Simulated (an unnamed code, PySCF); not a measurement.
Pulling on the Si1–H2 bond in SiH4 (SMILES [SiH4]) (multiplicity 1 held, fragments rigid). Energies count from the point at 1.480 Å.
Geometry at that point (charge 0, multiplicity 1):
```xyz
5

Si     0.00000     0.00000     0.00000
H     -0.18364    -1.14635    -0.91836
H     -0.73864     1.17247    -0.52051
H      1.44017     0.32787     0.09808
H     -0.51789    -0.35400     1.34078
```

Unrestricted levels (U-) break spin symmetry where that is lower. Active spaces are followed from a long bond inwards. Curves can end on different states.

Correlated levels freeze the cores. Rows in 3-21G, 6-31G* carry no dispersion term and start afresh at each structure (6-31G* with six Cartesian d functions). MP2/6-31G* freezes PySCF's default core.

Run with the unnamed code with Gaussian orbitals; PySCF for 3-21G rows, 6-31G* rows.

Other levels give for the energy at R = 4.737 Å: U-PBE/cc-pV(T+d)Z 91.23; U-B3LYP/cc-pV(T+d)Z 95.20; U-wB97X-V/cc-pV(T+d)Z 97.05; FIC-MRCISD+Q on CASSCF(2,2)/cc-pV(T+d)Z 95.24 kcal/mol.

Task: What do these common cheap choices give for the same quantity: R-HF/3-21G, R-HF/6-31G*, U-HF/6-31G*, R-B3LYP/6-31G*, U-B3LYP/6-31G*, R-MP2/6-31G*?

Result: R-HF/3-21G 176.60; R-HF/6-31G* 178.50; U-HF/6-31G* 75.85; R-B3LYP/6-31G* 133.53; U-B3LYP/6-31G* 94.79; R-MP2/6-31G* 119.21 kcal/mol. They span 75.85 to 178.50 kcal/mol.

Doubts at one or more of the structures used: a restricted determinant that unrestricted orbitals would lower (R-HF/3-21G, R-HF/6-31G*, R-B3LYP/6-31G*, R-MP2/6-31G*); a spin-contaminated determinant (U-HF/6-31G*, U-B3LYP/6-31G*, U-PBE/cc-pV(T+d)Z, U-B3LYP/cc-pV(T+d)Z, U-wB97X-V/cc-pV(T+d)Z).
